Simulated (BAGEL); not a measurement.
# UHF/def2-TZVPP (density fitting with tzvpp-jkfit) run of SiNH4 (SMILES N[SiH2])

Aim: the vertical ionisation energy of SiNH4 at UHF/def2-TZVPP (density fitting with tzvpp-jkfit), from 2 runs. 

The results are computed with BAGEL 1.2.2.

3 further runs of the same task are left out: 3 set aside as unsound or not needed.

## Step 1: The system as given

SiNH4: 6 atoms, total charge 0, spin state doublet. As SMILES, `N[SiH2]`. The coordinates come from a PBE0-D4/def2-TZVP relaxation. This is one conformer, not always the lowest.

Bond lengths: N1–Si2 1.725 Å, N1–H3 1.008 Å, N1–H4 1.008 Å, Si2–H5 1.493 Å, Si2–H6 1.493 Å. Angles: N1–Si2–H5 107.3°, N1–Si2–H6 107.3°, Si2–N1–H3 119.9°, Si2–N1–H4 119.9°, H5–Si2–H6 110.5°, H3–N1–H4 110.9°.

## Step 2: The energy at UHF/def2-TZVPP (density fitting with tzvpp-jkfit)

File job.json:

```json
{ "bagel": [

{
  "title": "molecule",
  "basis": "tzvpp",
  "df_basis": "tzvpp-jkfit",
  "angstrom": "true",
  "geometry": [
    { "atom": "N", "xyz": [      -0.062300,      -0.863500,       0.020900 ] },
    { "atom": "Si", "xyz": [       0.307400,       0.815300,       0.161600 ] },
    { "atom": "H", "xyz": [       0.565000,      -1.475900,      -0.476400 ] },
    { "atom": "H", "xyz": [      -0.503600,      -1.346500,       0.787600 ] },
    { "atom": "H", "xyz": [       0.657400,       1.307800,      -1.204100 ] },
    { "atom": "H", "xyz": [      -0.921600,       1.498900,       0.664300 ] }
  ]
},

{ "title": "uhf", "nopen": 1 },

{ "title": "print", "file": "orbitals.molden", "orbitals": "true" }

]}
```

Launch:

```console
$ BAGEL_NUM_THREADS=1 BAGEL job.json > job.out
```

What it wrote:

```text
* using 1 threads per process

  ===============================================================
  ===============================================================

  *** Geometry ***

  { "atom" : "N", "xyz" : [     -0.117730,     -1.631779,      0.039495 ] },
  { "atom" : "Si", "xyz" : [      0.580902,      1.540694,      0.305380 ] },
  { "atom" : "H", "xyz" : [      1.067695,     -2.789047,     -0.900266 ] },
  { "atom" : "H", "xyz" : [     -0.951666,     -2.544516,      1.488348 ] },
  { "atom" : "H", "xyz" : [      1.242306,      2.471384,     -2.275419 ] },
  { "atom" : "H", "xyz" : [     -1.741572,      2.832510,      1.255345 ] },

  Number of auxiliary basis functions:      277

  Since a DF basis is specified, we compute 2- and 3-index integrals:
    o Being stored without compression. Storage requirement is 0.037 GB

  Number of basis functions:      129
  Number of electrons      :       25

    * METHOD: MOLECULE                             0.13

  *** Open-shell HF ***

  === Nuclear Repulsion ===
    57.5910712154

      * DIIS with orbital gradients will be used.

  === UHF iteration (tzvpp) ===
      0       -345.56380719          0.03783132           0.08
      1       -345.66861459          0.02420120           0.08
      2       -345.70539073          0.01546578           0.08
      3       -345.72797032          0.00105281           0.09
      4       -345.72865350          0.00027392           0.08
      5       -345.72872989          0.00009919           0.08
      6       -345.72874469          0.00002976           0.10
      7       -345.72874660          0.00001125           0.09
      8       -345.72874707          0.00000440           0.08
      9       -345.72874716          0.00000155           0.08
     10       -345.72874717          0.00000085           0.08
     11       -345.72874717          0.00000048           0.09
     12       -345.72874718          0.00000029           0.08
     13       -345.72874718          0.00000011           0.08
     14       -345.72874718          0.00000004           0.08
     15       -345.72874718          0.00000002           0.08
     16       -345.72874718          0.00000001           0.08
     17       -345.72874718          0.00000001           0.09
    * SCF iteration converged.

    * S^2 (UHF) is 0.7565

    * Permanent dipole moment:
           (   -0.154856,     0.510962,    -0.183135) a.u.

    * METHOD: UHF                                  1.66

    * METHOD: PRINT                                0.04

  ===============================================================
```

Run time: 2 s. Hardware: 1 thread of Arm Neoverse V1, shared host; peak memory 0.14 GiB.

## Step 3: The singlet cation

File input.json:

```json
{ "bagel": [

{
  "title": "molecule",
  "basis": "tzvpp",
  "df_basis": "tzvpp-jkfit",
  "angstrom": true,
  "geometry": [
    { "atom": "N", "xyz": [   -0.062300,   -0.863500,    0.020900 ] },
    { "atom": "Si", "xyz": [    0.307400,    0.815300,    0.161600 ] },
    { "atom": "H", "xyz": [    0.565000,   -1.475900,   -0.476400 ] },
    { "atom": "H", "xyz": [   -0.503600,   -1.346500,    0.787600 ] },
    { "atom": "H", "xyz": [    0.657400,    1.307800,   -1.204100 ] },
    { "atom": "H", "xyz": [   -0.921600,    1.498900,    0.664300 ] }
  ]
},
{ "title": "hf", "charge": 1 },
{ "title": "print", "file": "orbitals.molden", "orbitals": true }

]}
```

Launch:

```console
$ BAGEL_NUM_THREADS=1 BAGEL input.json > input.out
```

What it wrote:

```text
* using 1 threads per process

  ===============================================================
  ===============================================================

  *** Geometry ***

  { "atom" : "N", "xyz" : [     -0.117730,     -1.631779,      0.039495 ] },
  { "atom" : "Si", "xyz" : [      0.580902,      1.540694,      0.305380 ] },
  { "atom" : "H", "xyz" : [      1.067695,     -2.789047,     -0.900266 ] },
  { "atom" : "H", "xyz" : [     -0.951666,     -2.544516,      1.488348 ] },
  { "atom" : "H", "xyz" : [      1.242306,      2.471384,     -2.275419 ] },
  { "atom" : "H", "xyz" : [     -1.741572,      2.832510,      1.255345 ] },

  Number of auxiliary basis functions:      277

  Since a DF basis is specified, we compute 2- and 3-index integrals:
    o Being stored without compression. Storage requirement is 0.037 GB

  Number of basis functions:      129
  Number of electrons      :       25

    * METHOD: MOLECULE                             0.13

  *** RHF ***

  === Nuclear Repulsion ===
    57.5910712154

      * DIIS with orbital gradients will be used.

  === RHF iteration (tzvpp) ===
      0       -345.29710033          0.01849667           0.04
      1       -345.38426254          0.01380006           0.04
      2       -345.45306444          0.00146938           0.04
      3       -345.45460820          0.00021018           0.04
      4       -345.45465397          0.00006131           0.04
      5       -345.45465927          0.00002479           0.04
      6       -345.45466025          0.00000758           0.04
      7       -345.45466034          0.00000109           0.04
      8       -345.45466035          0.00000056           0.04
      9       -345.45466035          0.00000020           0.04
     10       -345.45466035          0.00000010           0.04
     11       -345.45466035          0.00000003           0.04
     12       -345.45466035          0.00000001           0.04
    * SCF iteration converged.

    * Permanent dipole moment:
           (   -0.599589,    -0.269683,    -0.479132) a.u.

    * METHOD: HF                                   0.63

    * METHOD: PRINT                                0.04

  ===============================================================
```

Wall time 0.95 s (1 thread of Arm Neoverse V1, shared host); peak memory 0.14 GiB.

## Step 4: What came out

Level: UHF/def2-TZVPP (density fitting with tzvpp-jkfit).

| quantity | value |
| --- | --- |
| doublet SiNH4: total energy | -345.72875 Eh |
| doublet SiNH4: dipole moment | 1.43 D |
| doublet SiNH4: ⟨S²⟩ | 0.756 |
| singlet cation: total energy | -345.45466 Eh |
| singlet cation: HOMO energy | -18.24 eV |
| singlet cation: LUMO energy | -6.58 eV |
| singlet cation: HOMO–LUMO gap | 11.66 eV |
| vertical ionisation energy (to the singlet cation) | 7.458 eV |

**Reading.** The vertical ionisation energy comes to 7.46 eV (720 kJ/mol). Only the singlet of the ionised species was computed; a triplet could lie lower.
